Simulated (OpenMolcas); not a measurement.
# A workflow on MgH (SMILES [MgH])

Aim: the energy (doublet MgH, ROHF/ANO-RCC-VDZ), then a single-point energy (doublet MgH, CASSCF(3,3)/ANO-RCC-VDZ), then the energy (doublet MgH, CASPT2(3,3)/ANO-RCC-VDZ), then the energy (quartet MgH, CASPT2(3,3)/ANO-RCC-VDZ) of HMg. 

The calculation is run with OpenMolcas 26.06.

## Step 1: The system as given

MgH has 2 atoms, charge 0, and is taken as a doublet. SMILES: `[MgH]`. Geometry: a GFN2-xTB relaxation, a rough one for these elements and not checked as a minimum.

Bond lengths: Mg1–H2 1.845 Å.

## Step 2: The energy at ROHF/ANO-RCC-VDZ (DKH2, RICD fitting, scramble 0.25) (run 1)

Input file step1.input:

```
* HMg Hartree-Fock
>>> EXPORT MOLCAS_PRINT=2
&gateway
coord
2
bohr
Mg    -1.48549481     0.48771942    -0.77151848
H      1.48549481    -0.48771942     0.77151848
basis=ANO-RCC-VDZ
group=NoSym
ricd
&seward
&scf
uhf
spin=2
scramble=0.25
prorbitals=0
&rasscf
fileorb=$Project.UnaOrb
spin=2
nactel=1 0 0
inactive=6
ras2=1
outorbitals=Canonical
orblisting=Nothing
```

Started as:

```console
$ export MOLCAS_MEM=1860
$ pymolcas step1.input > step1.log
```

Standard output:

```text
--- Start Module: gateway ---
[...]
--- Stop Module: gateway /rc=_RC_ALL_IS_WELL_ ---
[...]
      Basis functions           15
[...]
--- Start Module: scf ---
[...]
       Convergence after  13 Iterations
[...]
::    Total SCF energy                               -200.4505511917
[...]
      Total spin, S                                     0.5097337436
[...]
--- Stop Module: scf /rc=_RC_ALL_IS_WELL_ ---
[...]
--- Start Module: rasscf ---
[...]
      Number of active orbitals                  1
[...]
      Spin quantum number                      0.5
[...]
      Active orbitals                            1
[...]
      Number of CSFs                             1
[...]
      Number of root(s) required                 1
[...]
      Convergence after 10 iterations
[...]
      printout of CI-coefficients larger than  0.05 for root  1
      energy=    -200.449005
      conf/sym  1     Coeff  Weight
             1  u   1.00000 1.00000
      Natural orbitals and occupation numbers for root  1
      sym 1:   1.000000
      ************************************************************************************************************************
      *                                                    Final results                                                     *
[...]
::    RASSCF root number  1 Total energy:   -200.44900519
[...]
      Total electronic charge=   13.000000
      Total            charge=   -0.000000
[...]
      Dipole Moment (debye):
      Origin of the operator (angstrom)=   -0.7227    0.2373   -0.3753
                   X= -1.6405E+00               Y=  5.3863E-01               Z= -8.5206E-01           Total=  1.9255E+00
      Quadrupole Moment (debye*angstrom):
[...]
--- Stop Module: rasscf /rc=_RC_ALL_IS_WELL_ ---
[...]
```

It took 5.1 s on 1 thread of AMD EPYC 7R43 (Zen 3), shared host; peak memory 0.079 GiB.

## Step 3: A single-point energy at CASSCF(3,3)/ANO-RCC-VDZ (DKH2, RICD fitting) (run 2)

Input file step2.input:

```
* HMg CASSCF

&gateway
 coord
 2
 bohr
 Mg    -1.48549481     0.48771942    -0.77151848
 H      1.48549481    -0.48771942     0.77151848
 basis=ANO-RCC-VDZ
 group=NoSym
 ricd

&seward

&rasscf
 fileorb=$CurrDir/step1.RasOrb
 spin=2
 nactel=3 0 0
 inactive=5
 ras2=3
 orblisting=Nothing
```

Started as:

```console
$ export MOLCAS_MEM=1860
$ pymolcas step2.input > step2.log
```

Standard output:

```text
--- Start Module: gateway ---
[...]
--- Stop Module: gateway /rc=_RC_ALL_IS_WELL_ ---
--- Start Module: seward ---
[...]
      Basis functions           15
--- Stop Module: seward /rc=_RC_ALL_IS_WELL_ ---
[...]
--- Start Module: rasscf ---
[...]
      Number of active orbitals                  3
[...]
      Spin quantum number                      0.5
[...]
      Active orbitals                            3
[...]
      Number of CSFs                             8
[...]
      Number of root(s) required                 1
[...]
      Convergence after  7 iterations
[...]
      printout of CI-coefficients larger than  0.05 for root  1
      energy=    -200.450837
      conf/sym  111     Coeff  Weight
             1  2u0   0.99761 0.99523
             7  u02   0.06051 0.00366
      Natural orbitals and occupation numbers for root  1
      sym 1:   1.994123   0.996343   0.009535
      ************************************************************************************************************************
      *                                                    Final results                                                     *
[...]
::    RASSCF root number  1 Total energy:   -200.45083680
[...]
      Total electronic charge=   13.000000
      Total            charge=   -0.000000
[...]
      Dipole Moment (debye):
      Origin of the operator (angstrom)=   -0.7227    0.2373   -0.3753
                   X= -1.5974E+00               Y=  5.2446E-01               Z= -8.2964E-01           Total=  1.8749E+00
      Quadrupole Moment (debye*angstrom):
[...]
--- Stop Module: rasscf /rc=_RC_ALL_IS_WELL_ ---
[...]
```

Run time: 3.6 s. Hardware: 1 thread of AMD EPYC 7R43 (Zen 3), shared host; peak memory 0.081 GiB.

## Step 4: The energy at CASPT2(3,3)/ANO-RCC-VDZ (DKH2, RICD fitting, ipea shift 0.25 Eh, pt2 variant SS) (run 3)

Input file step3.inp:

```
&GATEWAY
 Coord
 2
 bohr
 Mg    -1.48549481     0.48771942    -0.77151848
 H      1.48549481    -0.48771942     0.77151848
 Basis=ANO-RCC-VDZ
 Group=NoSym
 RICD

&SEWARD

&RASSCF
 FileOrb=$CurrDir/step2.RasOrb
 Spin=2
 Nactel=3 0 0
 Inactive=5
 Ras2=3
 OrbListing=Nothing

&CASPT2
 Imaginary=0.2
```

Started as:

```console
$ export MOLCAS_MEM=1860
$ pymolcas step3.inp > step3.log
```

Standard output:

```text
--- Start Module: gateway ---
[...]
--- Stop Module: gateway /rc=_RC_ALL_IS_WELL_ ---
[...]
      Basis functions           15
[...]
--- Start Module: rasscf ---
[...]
      Number of active orbitals                  3
[...]
      Spin quantum number                      0.5
[...]
      Active orbitals                            3
[...]
      Number of CSFs                             8
[...]
      Number of root(s) required                 1
[...]
      Convergence after  4 iterations
[...]
      printout of CI-coefficients larger than  0.05 for root  1
      energy=    -200.450837
      conf/sym  111     Coeff  Weight
             1  2u0   0.99761 0.99523
             7  u02   0.06051 0.00366
      Natural orbitals and occupation numbers for root  1
      sym 1:   1.994123   0.996343   0.009534
      ************************************************************************************************************************
      *                                                    Final results                                                     *
[...]
::    RASSCF root number  1 Total energy:   -200.45083680
[...]
      Total electronic charge=   13.000000
      Total            charge=   -0.000000
[...]
      Dipole Moment (debye):
      Origin of the operator (angstrom)=   -0.7227    0.2373   -0.3753
                   X= -1.5976E+00               Y=  5.2451E-01               Z= -8.2972E-01           Total=  1.8750E+00
      Quadrupole Moment (debye*angstrom):
[...]
--- Stop Module: rasscf /rc=_RC_ALL_IS_WELL_ ---
[...]
--- Start Module: caspt2 ---
[...]
      E2 (Variational):          -0.0854263460
      Total energy:            -200.5362631420
[...]
      Reference weight:           0.98330
[...]
::    CASPT2 Root  1     Total energy:   -200.53626314
[...]
--- Stop Module: caspt2 /rc=_RC_ALL_IS_WELL_ ---
[...]
```

It took 3.6 s on 1 thread of AMD EPYC 7R43 (Zen 3), shared host; peak memory 0.081 GiB.

## Step 5: The quartet: the energy at CASPT2(3,3)/ANO-RCC-VDZ (DKH2, RICD fitting, ipea shift 0.25 Eh, pt2 variant SS) (run 4)

Input file step4.inp:

```
>>> EXPORT MOLCAS_PRINT=2

&GATEWAY
 Coord
 2
 angstrom
 Mg      -0.786090       0.258090      -0.408270
 H        0.786090      -0.258090       0.408270
 Basis
 ANO-RCC-VDZ
 Group
 NoSym
 RICD

&SEWARD

&RASSCF
 FileOrb
 $CurrDir/step2.RasOrb
 Spin
 4
 Nactel
 3 0 0
 Inactive
 5
 Ras2
 3
 OrbListing
 Nothing

&CASPT2
 Imaginary
 0.2
```

Started as:

```console
$ export MOLCAS_MEM=1860
$ pymolcas step4.inp > step4.log
```

Standard output:

```text
--- Start Module: gateway ---
[...]
--- Stop Module: gateway /rc=_RC_ALL_IS_WELL_ ---
[...]
      Basis functions           15
[...]
--- Start Module: rasscf ---
[...]
      Number of active orbitals                  3
[...]
      Spin quantum number                      1.5
[...]
      Active orbitals                            3
[...]
      Number of CSFs                             1
[...]
      Number of root(s) required                 1
[...]
      Convergence after 13 iterations
[...]
      printout of CI-coefficients larger than  0.05 for root  1
      energy=    -200.312999
      conf/sym  111     Coeff  Weight
             1  uuu   1.00000 1.00000
      Natural orbitals and occupation numbers for root  1
      sym 1:   1.000000   1.000000   1.000000
      ************************************************************************************************************************
      *                                                    Final results                                                     *
[...]
::    RASSCF root number  1 Total energy:   -200.31299858
[...]
      Total electronic charge=   13.000000
      Total            charge=   -0.000000
[...]
      Dipole Moment (debye):
      Origin of the operator (angstrom)=   -0.7227    0.2373   -0.3753
                   X=  1.9409E+00               Y= -6.3724E-01               Z=  1.0080E+00           Total=  2.2780E+00
      Quadrupole Moment (debye*angstrom):
[...]
--- Stop Module: rasscf /rc=_RC_ALL_IS_WELL_ ---
[...]
--- Start Module: caspt2 ---
[...]
      E2 (Variational):          -0.0713276579
      Total energy:            -200.3843262377
[...]
      Reference weight:           0.99285
[...]
::    CASPT2 Root  1     Total energy:   -200.38432624
[...]
--- Stop Module: caspt2 /rc=_RC_ALL_IS_WELL_ ---
[...]
```

Run time: 3.6 s. Hardware: 1 thread of AMD EPYC 7R43 (Zen 3), shared host; peak memory 0.081 GiB.

## Step 6: All runs side by side

| run | level | scramble | active rule | partner | energy (Eh) | dipole moment (D) of the reference | wall time |
| --- | --- | --- | --- | --- | --- | --- | --- |
| 1 | ROHF/ANO-RCC-VDZ (DKH2, RICD fitting, scramble 0.25) | 0.25 | – | base | -200.449005 | 1.93 | 5.1 s |
| 2 | CASSCF(3,3)/ANO-RCC-VDZ (DKH2, RICD fitting) | – | frontier window | base | -200.450837 | 1.87 | 3.6 s |
| 3 | CASPT2(3,3)/ANO-RCC-VDZ (DKH2, RICD fitting, ipea shift 0.25 Eh, pt2 variant SS) | – | frontier window | base | -200.536263 | 1.88 | 3.6 s |
| 4 | CASPT2(3,3)/ANO-RCC-VDZ (DKH2, RICD fitting, ipea shift 0.25 Eh, pt2 variant SS) | – | frontier window | other spin | -200.384326 | 2.28 | 3.6 s |

## Step 7: Results

| quantity | value |
| --- | --- |
| quartet: total energy | -200.38433 Eh |
| quartet: dipole moment (CASSCF density) | 2.28 D |
| vertical energy of the quartet above the doublet | 4.134 eV |

**Reading.** At this shape the quartet lies 4.13 eV (399 kJ/mol) above the doublet. Below the ROHF energy at the same shape and in the same basis (ANO-RCC-VDZ): CASSCF(3,3) -1.8 mEh; CASPT2(3,3) -87.3 mEh. Active-space methods hold only the correlation inside their space unless a perturbation or CI step follows. All runs together took 16 s, the longest 5.1 s.
